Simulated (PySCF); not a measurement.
Gas-phase reaction: 4 HCOOH = CH₃COOH + 2 CO₂ + 2 H₂O

Method: PySCF energies plus ideal-gas RRHO corrections (1 bar). The comparison is the NASA 1993 polynomial table, which mixes measured and estimated data. † marks an energy on the PBE0/def2-TZVP geometry and frequencies; other levels use their own. CCSD(T) freezes the core. 6-31G* has spherical d functions here. All species are closed-shell singlets. B3LYP is the form with VWN-RPA correlation. CCSD(T) isn't extrapolated to the basis-set limit; its ΔH°(298 K) is -162.2 kJ in def2-SVP and -184.8 kJ in def2-TZVPP. The harmonic model lacks anharmonicity and excited electronic states, which grow with temperature; levels with a mode under 35 cm⁻¹ are left out. Internal rotation in HCOOH, CH₃COOH is treated as a harmonic vibration of one conformer, which makes the entropy rough.

ΔH° and ΔS° at 298 K: table -189 kJ, 93 J/K; B3LYP/6-31G* -114 kJ, 101 J/K; BLYP/def2-TZVP† -173 kJ, 100 J/K; CCSD(T)/def2-TZVPP† -185 kJ, 100 J/K; M06-2X/def2-TZVP† -159 kJ, 100 J/K.

Q: With the heat capacities included, give log10 K at 500, 1000, 1200, 1600, 2000 K for each.

A: 
```csv
T (K),table,B3LYP/6-31G*,BLYP/def2-TZVP†,CCSD(T)/def2-TZVPP†,M06-2X/def2-TZVP†
500,24.7,17.4,23.4,24.7,22.0
1000,14.8,11.7,14.7,15.3,14.0
1200,13.1,10.8,13.3,13.8,12.7
1600,10.9,9.6,11.4,11.8,11.0
2000,9.5,8.8,10.3,10.6,9.9
```
Ten kJ in ΔG° is worth 1.04 decades in K at 500 K and 0.26 at 2000 K. Holding ΔH° and ΔS° at their 298 K values would give 9.8 (table), 8.3 (B3LYP/6-31G*), 9.7 (BLYP/def2-TZVP†) at 2000 K.
